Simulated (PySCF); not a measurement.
What binds to ammonia, and how strongly

Gas-phase complexes of ammonia, each in one structure from a short search with a few starts, optimised by PBE0-D3(BJ)/def2-TZVPD; other ways of binding may lie lower. Energies in kcal/mol, CCSD(T) at its estimated basis limit, counterpoise-corrected (PySCF): interaction is complex less parts frozen as they stand in it. Contacts are written partner···ammonia; electrostatic, Pauli and orbital are terms of the uncorrected MP2 energy, whose rest is dispersion or correlation. The CCSD(T) estimate is Hartree-Fock/aug-cc-pVQZ, plus the MP2 correlation part extrapolated as X⁻³ from aug-cc-pVTZ and aug-cc-pVQZ, plus CCSD(T) less MP2 in aug-cc-pVDZ; noble-gas cores are frozen. It isn't the exact limit.

2 other partners are left out, for which the search missed the form known or expected to bind best.

Frequency runs check only 3 of the 7 structures; an imaginary mode is left, so that the point isn't a minimum, in the complex with ammonia (22i cm⁻¹).

Q: Order these partners of ammonia by interaction energy, strongest first: ammonia, acetylene, cyanide, sulfur difluoride, formic acid, hydrogen fluoride, acetonitrile.

A: hydrogen fluoride (-13.6), formic acid (-12.7), cyanide (-8.9), sulfur difluoride (-7.5), acetonitrile (-4.2), acetylene (-3.6), ammonia (-3.0).
| partner | contact | distance (Å) | interaction | electrostatic | Pauli | orbital |
| --- | --- | --- | --- | --- | --- | --- |
| hydrogen fluoride | H···N | 1.63 | -13.6 | -24.8 | 26.3 | -13.1 |
| formic acid | H···N | 1.69 | -12.7 | -25.6 | 29.2 | -12.9 |
| cyanide | N···H | 2.01 | -8.9 | -12.2 | 11.5 | -6.1 |
| sulfur difluoride | S···N | 2.40 | -7.5 | -30.7 | 44.1 | -16.1 |
| acetonitrile | H···N | 2.56 | -4.2 | -5.7 | 4.5 | -1.2 |
| acetylene | H···N | 2.22 | -3.6 | -6.9 | 6.5 | -2.1 |
| ammonia | H···N | 2.23 | -3.0 | -5.6 | 5.9 | -1.7 |

Time and hardware: 10 timed runs behind this (inputs of 6 to 10 atoms) took 55 s to 8.2 min of wall time each (median 2.7 min), on one thread of various Arm Neoverse and Intel Xeon processors. The hosts were shared, so the times are rough.
